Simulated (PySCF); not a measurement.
Job for PySCF: D3(BJ) and D4 dispersion corrections on SiH4 (SMILES [SiH4]).

```python
from pyscf import gto
from pyscf.dispersion import dftd3, dftd4

mol = gto.M(
    atom='''
    Si    0.04874445    0.00566945    0.02378797
    H     0.53973453   -1.38819971    0.05790655
    H     0.06935450    0.50378241   -1.37126734
    H     0.92632966    0.86328202    0.85211315
    H    -1.33320496    0.06924721    0.54633631
    ''',
    basis='def2-svp',
    charge=0, spin=0, verbose=0, max_memory=1800)
d3, d4 = {}, {}
for xc in ['hf', 'pbe', 'blyp', 'revpbe', 'tpss', 'r2scan', 'b3lyp', 'pbe0', 'bhlyp', 'camb3lyp', 'b2plyp']:
    d3[xc] = float(dftd3.DFTD3Dispersion(mol, xc=xc, version='d3bj', atm=False).get_dispersion()['energy'])
    print(f'D3(BJ) {xc:10s} {d3[xc]:14.8f} Eh')
for xc in ['hf', 'pbe', 'blyp', 'revpbe', 'tpss', 'r2scan', 'b3lyp', 'pbe0', 'bhlyp', 'camb3lyp', 'b2plyp']:
    d4[xc] = float(dftd4.DFTD4Dispersion(mol, xc={'camb3lyp': 'cam-b3lyp'}.get(xc, xc), atm=True).get_dispersion()['energy'])
    print(f'D4     {xc:10s} {d4[xc]:14.8f} Eh')
```

The log:

```
D3(BJ) hf            -0.01884320 Eh
D3(BJ) pbe           -0.00179460 Eh
D3(BJ) blyp          -0.00389261 Eh
D3(BJ) revpbe        -0.00478875 Eh
D3(BJ) tpss          -0.00222059 Eh
D3(BJ) r2scan        -0.00044161 Eh
D3(BJ) b3lyp         -0.00316756 Eh
D3(BJ) pbe0          -0.00149487 Eh
D3(BJ) bhlyp         -0.00248274 Eh
D3(BJ) camb3lyp      -0.00129278 Eh
D3(BJ) b2plyp        -0.00143402 Eh
D4     hf            -0.00650926 Eh
D4     pbe           -0.00155591 Eh
D4     blyp          -0.00361766 Eh
D4     revpbe        -0.00568118 Eh
D4     tpss          -0.00211354 Eh
D4     r2scan        -0.00035149 Eh
D4     b3lyp         -0.00252341 Eh
D4     pbe0          -0.00127058 Eh
D4     bhlyp         -0.00174814 Eh
D4     camb3lyp      -0.00125534 Eh
D4     b2plyp        -0.00106620 Eh
```

The run finished.

Cost: about 0.010 core-seconds (a rough figure).
